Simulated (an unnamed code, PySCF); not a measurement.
Molecule: C6H13 (charge 0, doublet). It need not be the lowest isomer of its formula. SMILES: C[CH]C(C)(C)C
Coordinates optimised at B3LYP-D3(BJ)/def2-TZVP (unnamed code):
```
C
C 1 1.5029
H 2 1.0840 1 117.10
C 2 1.4865 3 118.48 1 167.39
H 4 1.0900 2 111.41 3 9.43
H 4 1.0960 5 107.62 2 -123.44
H 4 1.1000 5 107.30 6 -113.42
C 1 1.5350 2 109.37 3 -30.75
H 8 1.0917 1 110.88 2 -62.00
H 8 1.0923 9 107.98 1 -121.63
H 8 1.0923 9 108.19 10 -116.59
C 1 1.5373 2 111.33 3 -151.57
H 12 1.0910 1 111.60 2 -61.92
H 12 1.0918 13 108.09 1 -122.29
H 12 1.0920 13 107.67 14 -116.54
C 1 1.5467 2 109.26 3 88.29
H 16 1.0914 1 111.10 2 60.33
H 16 1.0914 17 108.12 1 121.86
H 16 1.0933 17 107.95 18 116.80
```
Charge 0, spin multiplicity 2.


Wanted: enthalpy of formation at 298 K (from the atomisation energy, B3LYP-D3(BJ)/def2-TZVP harmonic zero-point and thermal terms from PySCF, and the atoms' enthalpies of formation in the G2/97 table; no spin-orbit terms, and no core term in the frozen-core levels), in kJ/mol. Correlated levels leave the core frozen unless marked. UHF or UKS for open shells. No spin-orbit coupling. Non-relativistic. The coupled-cluster limit lacks core correlation, which all-electron functionals hold. CBS marks a two-point X^-3 extrapolation of the correlation energy; Hartree-Fock from the larger set. [CCSD(T)-MP2]/basis is that difference in the basis named.

```
level                            program  enthalpy of formation at 298 K (kJ/mol)
------------------------  --------------  ---------------------------------------
r2SCAN-D3(BJ)/def2-TZVPD  unnamed + dftd3                                     -6.5
PBE0/STO-3G                      unnamed                                  -1553.3
wB97M-V/def2-TZVPD               unnamed                                     15.1
SCS-MP2/STO-3G                   unnamed                                   -339.6
```

Problem. Predict the RI-MP2/CBS(cc-pVTZ,cc-pVQZ)+[CCSD(T)-MP2]/cc-pVTZ result (unnamed code).

Solution. 22.2 kJ/mol
